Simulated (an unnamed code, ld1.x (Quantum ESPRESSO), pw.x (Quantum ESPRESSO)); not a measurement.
## astatine (fcc): variants of one TM potential in the solid

ld1.x (Quantum ESPRESSO) 7.5 input, shortened:

```
&input
   title='At', zed=85., rel=1, dft='PBE', iswitch=3,
   config='[Xe] 4f14 5d10 6s2 6p5 6d-2'
 /
 &inputp
   pseudotype=2, tm=.true., lloc=1,
   nlcc=.true.
 /
3
6S  1  0   2.00   0.00  1.75  1.75  0.0
6D  3  2  -2.00   0.45  1.55  1.55  0.0
6P  2  1   5.00   0.00  1.90  1.90  0.0
 &test
   configts(1)='6s2 6p5'
 /
```

Crystal test: fcc At in pw.x 7.5, no spin, 11³ k-points, Fermi–Dirac smearing 0.01 Ry, cutoffs set for each file from its atomic test. The reference is all-electron LAPW (unnamed code) with the same functional, mesh and smearing; V0 and B0 come from Birch–Murnaghan fits to the pressures at five volumes. Errors are pseudo minus all-electron; Δ is the rms difference of the E(V) curves that follow from these fits, minima aligned, over ±6 % about the mean V0. Mesh and smearing are coarse, so the numbers serve the comparison and aren't converged zero-temperature values; the lattice is a test structure that the element need not adopt.

All-electron: a0 = 5.405 Å (V0 = 39.48 Å³/atom), B0 = 22.0 GPa.

Base: This is a poor potential for the solid.

1 further variants are left out: they gave no file fit for a test, a broken result, the same result as the base, or pressures whose basis-set error rivals the error shown.

A dash in a converged row means that the minimum lies outside the volumes sampled.

```csv
change,cutoffs (Ry),pw.x,mean pressure error (GPa)
base,75/300,converged,-3.98
wave 6d channel at 0.45 Ry: rc 1.55 bohr becomes 6d channel at 0.45 Ry: rc 1.04 bohr,75/300,converged; bound ghost,-24.65
wave 6d channel at 0.45 Ry: rc 1.55 bohr becomes 6d channel at 0.45 Ry: rc 1.76 bohr,75/300,converged; bound ghost,-4.95
wave 6d channel at 0.45 Ry: rc 1.55 bohr becomes 6d channel at 0.45 Ry: rc 1.94 bohr,75/300,failed after 2 of 5 volumes: no self-consistency to 1e-9 Ry within 70 iterations,–
```

Q: Give the row for: wave 6d channel at 0.45 Ry: rc 1.55 bohr becomes 6d channel at 0.45 Ry: rc 1.32 bohr.

A: pw.x: converged; mean pressure error (GPa): -3.95.

Run times: 5 of the runs behind this needed 1.7 s of wall time each, on one thread of Arm Neoverse V1. The machines were shared with other jobs, which can slow a run.
